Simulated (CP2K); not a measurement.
# One shape, several levels: doublet [SOF2]+

We compute a comparison of 3 runs (AM1, PM3, PM6) of doublet [SOF2]+. 

The calculation is run with CP2K 2026.2.

5 further runs of the same task are left out: 2 that didn't finish, 3 set aside as unsound or not needed.

## Step 1: Starting point

[SOF2]+ has 4 atoms, charge +1, and is taken as a doublet. As SMILES of the parent species, `O=S(F)F`. The coordinates come from a PBE0-D4/def2-TZVP relaxation. That shape belongs to the parent species and isn't relaxed for this state.

Bond lengths: O1–S2 1.419 Å, S2–F3 1.588 Å, S2–F4 1.588 Å. Angles: O1–S2–F3 106.5°, O1–S2–F4 106.4°, F3–S2–F4 93.0°.

## Step 2: A single-point energy at AM1 (run 1)

File molecule.inp:

```
&GLOBAL
   PROJECT molecule
   RUN_TYPE ENERGY
   PRINT_LEVEL MEDIUM
&END

&FORCE_EVAL
   METHOD QUICKSTEP
   &DFT
      CHARGE 1
      MULTIPLICITY 2
      LSD T
      &QS
         METHOD AM1
         EPS_DEFAULT 1.0E-10
         &SE
            &COULOMB
               CUTOFF [angstrom] 50
               RC_RANGE [angstrom] 0
            &END
            &EXCHANGE
               CUTOFF [angstrom] 50
               RC_RANGE [angstrom] 0
            &END
         &END
      &END
      &POISSON
         PERIODIC NONE
         POISSON_SOLVER ANALYTIC
      &END
      &SCF
         SCF_GUESS ATOMIC
         EPS_SCF 1.0E-07
         MAX_SCF 150
         ADDED_MOS 2
         &DIAGONALIZATION
            ALGORITHM STANDARD
         &END
         &MIXING
            METHOD DIRECT_P_MIXING
            ALPHA 0.4
         &END
      &END
      &PRINT
         &MOMENTS
            PERIODIC F
            REFERENCE COM
            MAX_MOMENT 1
         &END
         &MO ON
            ENERGIES T
            OCCUPATION_NUMBERS T
            NDIGITS 6
            &EACH
               QS_SCF 0
            &END
            ADD_LAST NUMERIC
         &END
         &HIRSHFELD OFF
         &END
      &END
   &END
   &SUBSYS
      &CELL
         ABC 10.1 9.2 10.3
         PERIODIC NONE
      &END
      &COORD
         O      6.078400     4.486800     4.009550
         S      4.994700     3.994000     4.781650
         F      4.021600     5.224400     5.027750
         F      5.489300     3.975600     6.290450
      &END
   &END
&END
```

Run with:

```sh
$ OMP_NUM_THREADS=1 cp2k.psmp -i molecule.inp > molecule.out 2>&1
```

Log:

```text
CP2K| version string:                                       CP2K version 2026.2
[...]
 GLOBAL| Method name                                                        CP2K
[...]
 GLOBAL| Run type                                                         ENERGY
[...]
                             - Atoms:                                          4
[...]
                             - Spherical basis functions:                     16
[...]
 Number of electrons:                                                         13
[...]
     1 P_Mix/Diag. 0.40E+00    0.0     0.44465326       -50.5281312888 -5.05E+01
[...]
    27 DIIS/Diag.  0.13E-06    0.0     0.00000007       -54.2237740367 -7.53E-13
  *** SCF run converged in    27 steps ***
  Core-core repulsion energy [eV]:                           1710.26774058132219
  Core Hamiltonian energy [eV]:                             -2451.98376871347364
  Two-electron integral energy [eV]:                        -1467.57580266301443
  Electronic energy [eV]:                                   -3185.77167004498097
  Total energy [eV]:                                        -1475.50392946365878
  Atomic reference energy [eV]:                              1479.51327350149131
  Heat of formation [kcal/mol]:                                92.45767728438024
[...]
 SE_DIPOLE| Moment [Debye]          2.29202654       4.07475394       1.36653332
 SE_DIPOLE| Derivative [a.u.]       0.00000000       0.00000000       0.00000000
 ENERGY| Total FORCE_EVAL ( QS ) energy [hartree]            -54.223774036694266
[...]
```

It took 0.22 s on 1 thread of Arm Neoverse V2, shared host.

## Step 3: A single-point energy at PM3 (run 2)

File molecule.xyz:

```xyz
4

O      0.932400     0.066600    -1.017800
S     -0.151300    -0.426200    -0.245700
F     -1.124400     0.804200     0.000400
F      0.343300    -0.444600     1.263100
```

File job.inp:

```
&FORCE_EVAL
  METHOD QUICKSTEP
  &DFT
    CHARGE 1
    MULTIPLICITY 2
    UNRESTRICTED_KOHN_SHAM T
    ! Quickstep
    &QS
      METHOD PM3
      EPS_DEFAULT 1.0E-10
      &SE
        &COULOMB
          CUTOFF [angstrom] 50
          RC_RANGE [angstrom] 0
        &END COULOMB
        &EXCHANGE
          CUTOFF [angstrom] 50
          RC_RANGE [angstrom] 0
        &END EXCHANGE
      &END SE
    &END QS
    ! no periodic images
    &POISSON
      PERIODIC NONE
      POISSON_SOLVER ANALYTIC
    &END POISSON
    ! self-consistent field
    &SCF
      SCF_GUESS ATOMIC
      EPS_SCF 1.0E-06
      MAX_SCF 150
      ADDED_MOS 4
      &DIAGONALIZATION
        ALGORITHM STANDARD
      &END DIAGONALIZATION
      &MIXING
        METHOD DIRECT_P_MIXING
        ALPHA 0.4
      &END MIXING
    &END SCF
    &PRINT
      &MOMENTS
        PERIODIC F
        REFERENCE COM
        MAX_MOMENT 1
      &END MOMENTS
      &MO ON
        ENERGIES T
        OCCUPATION_NUMBERS T
        NDIGITS 6
        &EACH
          QS_SCF 0
        &END EACH
        ADD_LAST NUMERIC
      &END MO
      &HIRSHFELD OFF
      &END HIRSHFELD
    &END PRINT
  &END DFT
  ! atoms, cell and kinds
  &SUBSYS
    ! vacuum box
    &CELL
      ABC [angstrom] 10.1 9.2 10.3
      PERIODIC NONE
    &END CELL
    &TOPOLOGY
      COORD_FILE_NAME molecule.xyz
      COORD_FILE_FORMAT XYZ
      &CENTER_COORDINATES
      &END CENTER_COORDINATES
    &END TOPOLOGY
  &END SUBSYS
&END FORCE_EVAL

&GLOBAL
  PROJECT_NAME job
  RUN_TYPE ENERGY
  PRINT_LEVEL MEDIUM
&END GLOBAL
```

Run with:

```sh
$ OMP_NUM_THREADS=1 cp2k.psmp -i job.inp > job.out 2>&1
```

Log:

```text
CP2K| version string:                                       CP2K version 2026.2
[...]
 GLOBAL| Method name                                                        CP2K
[...]
 GLOBAL| Run type                                                         ENERGY
[...]
 *** WARNING in qs_environment.F:2210 :: More added MOs requested than     ***
 *** available. The full set of unoccupied MOs will be used. Use           ***
 *** 'ADDED_MOS -1' to always use all available MOs and to get rid of this ***
[...]
                             - Atoms:                                          4
[...]
                             - Spherical basis functions:                     16
[...]
 Number of electrons:                                                         13
[...]
     1 P_Mix/Diag. 0.40E+00    0.0     0.45798625       -46.4199444356 -4.64E+01
[...]
    19 DIIS/Diag.  0.21E-06    0.0     0.00000083       -49.6227200319 -3.26E-12
  *** SCF run converged in    19 steps ***
  Core-core repulsion energy [eV]:                           1568.29408817175545
  Core Hamiltonian energy [eV]:                             -2274.12289112509916
  Two-electron integral energy [eV]:                        -1288.94815968080115
  Electronic energy [eV]:                                   -2918.59697096549962
  Total energy [eV]:                                        -1350.30288279374440
  Atomic reference energy [eV]:                              1354.93067850149100
  Heat of formation [kcal/mol]:                               106.71951273011389
[...]
 SE_DIPOLE| Moment [Debye]          2.08564051       3.45467364       0.99316321
 SE_DIPOLE| Derivative [a.u.]       0.00000000       0.00000000       0.00000000
 ENERGY| Total FORCE_EVAL ( QS ) energy [hartree]            -49.622720031873833
[...]
```

Run time: 0.22 s. Hardware: 1 thread of Arm Neoverse V2, shared host.

## Step 4: A single-point energy at PM6 (run 3)

File job.inp:

```
&global
 project job
 run_type ENERGY
 print_level MEDIUM
&end global

&force_eval
 method QS
 &dft
  charge 1
  multiplicity 2
  uks T
  # Quickstep
  &qs
   method PM6
   eps_default 1.0E-10
   &se
    &coulomb
     cutoff [angstrom] 50
     rc_range [angstrom] 0
    &end coulomb
    &exchange
     cutoff [angstrom] 50
     rc_range [angstrom] 0
    &end exchange
   &end se
  &end qs
  # isolated system
  &poisson
   periodic NONE
   poisson_solver ANALYTIC
  &end poisson
  # SCF settings
  &scf
   scf_guess ATOMIC
   eps_scf 1.0E-06
   max_scf 80
   added_mos 4
   &diagonalization
    algorithm STANDARD
   &end diagonalization
   &mixing
    method DIRECT_P_MIXING
    alpha 0.4
   &end mixing
  &end scf
  # extra output
  &print
   &moments
    periodic F
    reference COM
    max_moment 1
   &end moments
   &mo ON
    energies T
    occupation_numbers T
    ndigits 6
    &each
     qs_scf 0
    &end each
    add_last NUMERIC
   &end mo
   &hirshfeld OFF
   &end hirshfeld
  &end print
 &end dft
 &subsys
  # box in angstrom
  &cell
   abc [angstrom] 14.1 13.2 14.3
   periodic NONE
  &end cell
  &coord
   O      0.932400     0.066600    -1.017800
   S     -0.151300    -0.426200    -0.245700
   F     -1.124400     0.804200     0.000400
   F      0.343300    -0.444600     1.263100
  &end coord
  &topology
   &center_coordinates
   &end center_coordinates
  &end topology
 &end subsys
&end force_eval
```

Run with:

```sh
$ OMP_NUM_THREADS=1 cp2k.psmp -i job.inp > job.out 2>&1
```

Log:

```text
CP2K| version string:                                       CP2K version 2026.2
[...]
 GLOBAL| Method name                                                        CP2K
[...]
 GLOBAL| Run type                                                         ENERGY
[...]
                             - Atoms:                                          4
[...]
                             - Spherical basis functions:                     21
[...]
 Number of electrons:                                                         13
[...]
     1 P_Mix/Diag. 0.40E+00    0.0     0.55160346       -47.8675294182 -4.79E+01
[...]
    21 DIIS/Diag.  0.91E-07    0.0     0.00000066       -51.3667209965 -2.84E-12
  *** SCF run converged in    21 steps ***
  Core-core repulsion energy [eV]:                           1581.86423125486613
  Core Hamiltonian energy [eV]:                             -2310.04513024208018
  Two-electron integral energy [eV]:                        -1339.15732700258559
  Electronic energy [eV]:                                   -2979.62379374337297
  Total energy [eV]:                                        -1397.75956248850684
  Atomic reference energy [eV]:                              1402.28580000149122
  Heat of formation [kcal/mol]:                               104.37752493652346
[...]
 SE_DIPOLE| Moment [Debye]          2.27408881       4.06625416       1.37891619
 SE_DIPOLE| Derivative [a.u.]       0.00000000       0.00000000       0.00000000
 ENERGY| Total FORCE_EVAL ( QS ) energy [hartree]            -51.366720996504242
[...]
```

It took 0.22 s on 1 thread of Arm Neoverse V2, shared host.

## Step 5: All runs side by side

```
run  level  SCF convergence threshold  added orbitals  energy (Eh)  HOMO energy (eV)  LUMO energy (eV)  heat of formation (kcal/mol)  wall time
  1    AM1                      1e-07               2   -54.223774            -19.60            -10.54                          92.5     0.22 s
  2    PM3                      1e-06               4   -49.622720            -18.83            -10.33                         106.7     0.22 s
  3    PM6                      1e-06               4   -51.366721            -17.95             -9.80                         104.4     0.22 s
```

## Step 6: What came out

```
                                 quantity           value
                      run 3: total energy    -51.36672 Eh
run 3: HOMO energy (highest over α and β)       -17.95 eV
 run 3: LUMO energy (lowest over α and β)        -9.80 eV
                 run 3: heat of formation  104.4 kcal/mol
```

Force-field and semi-empirical energies have zeros of their own, so their totals don't compare. All runs together took 0.66 s, the longest 0.22 s.
